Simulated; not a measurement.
Job for the program: R-B3LYP/def2-TZVPPD on C2H4O2 (a complex), monomers drawn apart or pushed together. Files ending in .json are basis or fitting sets from the Basis Set Exchange.

Input:
```yaml
crystal:
  periodic: [false, false, false]
  atoms:
    - {symbol: C, position_ang: [0.43440576, -0.15437601, -0.13975507]}
    - {symbol: O, position_ang: [-0.14454213, 0.89753345, -0.22196946]}
    - {symbol: H, position_ang: [-0.10029360, -1.12086560, -0.13961675]}
    - {symbol: H, position_ang: [1.53564523, -0.21590842, -0.08094594]}
    - {symbol: C, position_ang: [-0.06552136, 0.54432634, 3.26178547]}
    - {symbol: O, position_ang: [0.50113844, -0.46229225, 2.92746230]}
    - {symbol: H, position_ang: [-0.22954785, 0.78370405, 4.32811821]}
    - {symbol: H, position_ang: [-0.44365292, 1.26816602, 2.51828380]}
basis:
  gaussian:
    orbitals: def2-TZVPPD.json
hamiltonian:
  xc: {name: B3LYP}
scf: {lower_state_search: off}
```

It printed:

```
WARN dft: RAYON_NUM_THREADS=2 ignored (pool sized by the plan → 2); use --threads N
Functional definition: B3LYP
these checks for a lower state are left out or cut short: stability, starts, cluster_reference, orbital_swaps, neighbouring_geometries, increment
integrals: 0.10 GiB planned
952 factors; their error is unknown
mean field: 1.03 GiB planned
mean field evaluation 1: about -6228.1172 eV, gradient 6.1e1 eV
mean field evaluation 2: about -6213.7239 eV, gradient 1.1e2 eV
mean field evaluation 4: about -6234.5404 eV, gradient 3.6e0 eV
mean field evaluation 8: about -6234.5624 eV, gradient 5.6e-1 eV
mean field evaluation 16: about -6234.5628 eV, gradient 3.6e-6 eV
mean field -6234.56279329 eV, -229.1159567150 hartree, gradient 8.7e-6 eV, S^2 0.000000; 0 other end points of the search recorded, 0 dependent functions left out
reference -6234.56308235 eV, -229.1159673378 hartree; 16, 16 occupied and 206, 206 virtual orbitals, 952 factors
Total energy: -6234.56308235 eV, -229.1159673378 hartree
Checks for a lower state left out: stability, starts, cluster_reference, orbital_swaps, neighbouring_geometries, increment
```

Self-consistency was reached.

Cost: around 5 core-seconds (rough).
